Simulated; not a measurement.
# doublet AlH+ at 6 levels

Wanted: a comparison of 6 runs (UBLYP/3-21G, UPBE/3-21G, U-revPBE/cc-pVTZ, UPBE0/cc-pVTZ, UCCSDT(Q)/cc-pVTZ, UCCSDT/cc-pVTZ) of doublet AlH+. 

The results are computed with an electronic-structure code.

53 further runs of the same task are left out: 53 set aside as unsound or not needed.

## Step 1: Starting point

The species is AlH+ (2 atoms), meant as a doublet with charge +1. As SMILES of the parent species, `[AlH]`. The shape comes from GFN2-xTB, which is rough for such elements, and wasn't checked as a minimum. That shape belongs to the parent species and isn't relaxed for this state.

Bond lengths: Al1–H2 1.613 Å.

## Step 2: The energy at UBLYP/3-21G (run 1)

molecule.yaml

```yaml
basis:
  gaussian:
    orbitals: 3-21G.json
crystal:
  periodic: [false, false, false]
  atoms:
    - {symbol: Al, position_ang: [0.000000, 0.000000, 0.000000]}
    - {symbol: H, position_ang: [0.000000, 0.000000, 1.613470]}
magnetization:
  spin_polarized: true
  initial_magnetization: 1
hamiltonian:
  xc: {name: BLYP}
total_charge: 1
accuracy: high
```

The basis set 3-21G is read from a file made from the Basis Set Exchange's data (not shown).

Command:

```
$ dft run molecule.yaml --threads 1 --pin off --max-ram 2610MiB --events-out events.jsonl --progress --plain --runs-dir runs
```

Standard output:

```text
Warning: RAYON_NUM_THREADS=1 ignored (pool sized by the plan → 1); use --threads N
Functional definition: BLYP
  name "BLYP"
  parameter beta = 0.0042
  parameter a = 0.04918
  parameter b = 0.132
  parameter c = 0.2533
  parameter d = 0.349
  exchange = b88_x(beta = beta)
  correlation = lyp_c(a = a, b = b, c = c, d = d)
280 factors; integrals over basis functions are off by at most 2.6e-9 eV
mean field evaluation 1: about -6565.7189 eV, gradient 1.0e1 eV
mean field evaluation 2: about -6565.3363 eV, gradient 1.0e1 eV
mean field evaluation 4: about -6566.9577 eV, gradient 1.3e-1 eV
mean field evaluation 8: about -6566.9542 eV, gradient 1.2e-3 eV
mean field evaluation 16: about -6566.9542 eV, gradient 2.3e-9 eV
mean field -6566.95418966 eV, -241.3311152286 hartree, gradient 1.6e-9 eV, S^2 0.755260; 0 other end points of the search recorded, 0 dependent functions left out
reference -6566.95422455 eV, -241.3311165107 hartree; 7, 6 occupied and 8, 9 virtual orbitals, 280 factors
Total energy: -6566.95422455 eV, -241.3311165107 hartree
```

It took 0.85 s on 1 thread of Intel Xeon Platinum 8259CL at 2.50GHz (Skylake/Cascade Lake), shared host; peak memory 0.11 GiB.

## Step 3: A single-point energy at UPBE/3-21G (run 2)

in.yaml

```yaml
crystal:
  periodic: [false, false, false]
  atoms:
    - {symbol: Al, position_ang: [0.000000, 0.000000, 0.000000]}
    - {symbol: H, position_ang: [0.000000, 0.000000, 1.613470]}
basis:
  gaussian: {orbitals: 3-21G.json}
total_charge: 1
magnetization: {spin_polarized: true, initial_magnetization: 1}
hamiltonian: {xc: {name: PBE}}
accuracy: high
```

The basis set 3-21G is read from a file made from the Basis Set Exchange's data (not shown).

Command:

```
$ dft run in.yaml --threads 1 --pin off --max-ram 2610MiB --events-out events.jsonl --progress --plain --runs-dir runs
```

Standard output:

```text
Warning: RAYON_NUM_THREADS=1 ignored (pool sized by the plan → 1); use --threads N
Functional definition: PBE
  name "PBE"
  parameter kappa = 0.804
  parameter beta = 0.06672455060314922
  exchange = pbe_x(kappa = kappa, mu = beta*pi^2/3)
  correlation = pbe_c(beta = beta)
280 factors; integrals over basis functions are off by at most 2.6e-9 eV
mean field evaluation 1: about -6561.8166 eV, gradient 9.9e0 eV
mean field evaluation 2: about -6561.5202 eV, gradient 9.8e0 eV
mean field evaluation 4: about -6562.9517 eV, gradient 9.6e-2 eV
mean field evaluation 8: about -6562.9479 eV, gradient 1.4e-3 eV
mean field evaluation 16: about -6562.9479 eV, gradient 2.4e-8 eV
mean field -6562.94789641 eV, -241.1838866673 hartree, gradient 5.4e-9 eV, S^2 0.754833; 0 other end points of the search recorded, 0 dependent functions left out
reference -6562.94789899 eV, -241.1838867622 hartree; 7, 6 occupied and 8, 9 virtual orbitals, 280 factors
Total energy: -6562.94789899 eV, -241.1838867622 hartree
```

Wall time 1.1 s (1 thread of Intel Xeon Platinum 8259CL at 2.50GHz (Skylake/Cascade Lake), shared host); peak memory 0.11 GiB.

Runs 3 to 5 aren't shown in full; the table further down has their settings and results.

## Step 4: The energy at UCCSDT/cc-pVTZ (run 6)

in.yaml

```yaml
crystal:
  periodic: [false, false, false]
  atoms:
    - {symbol: Al, position_ang: [0.000000, 0.000000, 0.000000]}
    - {symbol: H, position_ang: [0.000000, 0.000000, 1.613470]}
basis:
  gaussian:
    orbitals: cc-pVTZ
total_charge: 1
accuracy: high
correlation:
  method: ccsdt
  frozen_orbitals: {Al: 5, H: 0}
magnetization:
  spin_polarized: true
  initial_magnetization: 1
scf:
  omitted_lower_state_checks: [cluster_reference, increment]
```

Command:

```
$ dft run in.yaml --threads 1 --pin off --max-ram 2610MiB --events-out events.jsonl --progress --plain --runs-dir runs
```

Standard output, shortened:

```text
Warning: RAYON_NUM_THREADS=1 ignored (pool sized by the plan → 1); use --threads N
Functional definition: HF
  name "HF"
[...]
632 factors; integrals over basis functions are off by at most 3.7e-9 eV
[...]
mean field -6590.48956342 eV, -242.1960242615 hartree, gradient 5.8e-8 eV, S^2 0.778216; 0 other end points of the search recorded, 0 dependent functions left out
5 core orbitals not correlated: weight in the atoms' cores, before any rotation towards them, 1.000 or more for the frozen orbitals, at most 0.000 for the correlated occupied ones
reference -6590.48956342 eV, -242.1960242615 hartree; 2, 1 occupied and 41, 42 virtual orbitals, 632 factors
second order -0.90338555 eV of doubles, -0.00000000 eV of singles
cycle   1  -1.10193514 eV  change   -2.0e-1 eV  update   4.7e-2
[...]
cycle  19  -1.26814332 eV  change   9.9e-11 eV  update  2.9e-10
Total energy: -6591.75770674 eV, -242.2426276689 hartree
Checks for a lower state left out: cluster_reference, increment
```

Wall time 6 s (1 thread of Intel Xeon Platinum 8259CL at 2.50GHz (Skylake/Cascade Lake), shared host); peak memory 0.2 GiB.

## Step 5: The series

```tsv
run	level	frozen core orbitals	energy (Eh)	⟨S²⟩	wall time
1	UBLYP/3-21G	–	-241.331117	0.755	0.85 s
2	UPBE/3-21G	–	-241.183887	0.755	1.1 s
3	U-revPBE/cc-pVTZ	–	-242.631898	0.756	2.5 s
4	UPBE0/cc-pVTZ	–	-242.564114	0.759	1.8 s
5	UCCSDT(Q)/cc-pVTZ	5	-242.242628	0.778	7.5 s
6	UCCSDT/cc-pVTZ	5	-242.242628	0.778	6 s
```

## Step 6: Results

| quantity | value |
| --- | --- |
| run 6: total energy | -242.24263 Eh |
| run 6: correlation energy (5 core orbitals frozen) | -46.6 mEh |
| run 6: ⟨S²⟩ of the reference determinant | 0.778 |
| run 6: T1 diagnostic | 0.022 |

**Reading.** Totals of different functionals can't be ranked against each other. All runs together took 20 s, the longest 7.5 s.
